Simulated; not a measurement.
C$_{2}$H$_{3}$NO$_{3}$, SMILES `N#COC(O)O` from Hartree–Fock to CCSD(T)

| atom | x (Å) | y (Å) | z (Å) |
| --- | --- | --- | --- |
| N1 | -1.3466 | -0.5956 | 2.2684 |
| C2 | -0.3939 | -0.3920 | 1.6448 |
| O3 | 0.6300 | -0.1634 | 0.9175 |
| C4 | 0.2685 | 0.4204 | -0.4279 |
| O5 | 1.4065 | 0.5118 | -1.1230 |
| O6 | -0.6205 | -0.4025 | -1.0450 |
| H7 | -0.1129 | 1.4194 | -0.2010 |
| H8 | 1.6176 | -0.3592 | -1.4839 |
| H9 | -1.4487 | -0.4388 | -0.5499 |

Total charge 0; spin multiplicity 1. The structure was optimised at the PBE0-D4/def2-TZVP level. It is one conformer, not always the lowest. Frozen core, restricted reference, the Gaussian-basis code of the program. CBS rows extrapolate triple and quadruple zeta; past MP2 they add the triple-zeta difference.

```
     basis     HF (Eh)  MP2 corr.
  def2-SVP  -356.20810   -0.96134
def2-TZVPP  -356.64194   -1.20729
def2-QZVPP  -356.65745   -1.29826
```

(1) Estimate the CCSD correlation energy and the (T) correction in each basis where they were run (hartree).

Results:

(1) 
| basis | CCSD corr. | (T) |
| --- | --- | --- |
| def2-SVP | -0.98235 | -0.03097 |
| def2-TZVPP | -1.21357 | -0.05295 |
| CBS(def2) | -1.37192 | as TZ |

Wall-clock times of runs on this molecule (9 atoms): PBE0-D4/def2-SVP single point, 0.7 s; PBE0-D4/def2-TZVPP single point, 1.6 s; PBE0-D4/def2-QZVPP single point, 4.5 s; MP2/def2-QZVPP single point, 14 s; PBE0-D4/def2-TZVP vibrational analysis, 86 s; CCSD(T)/def2-TZVPP single point, 99 s. They ran on 4 threads (processor not recorded). The program was a development build.
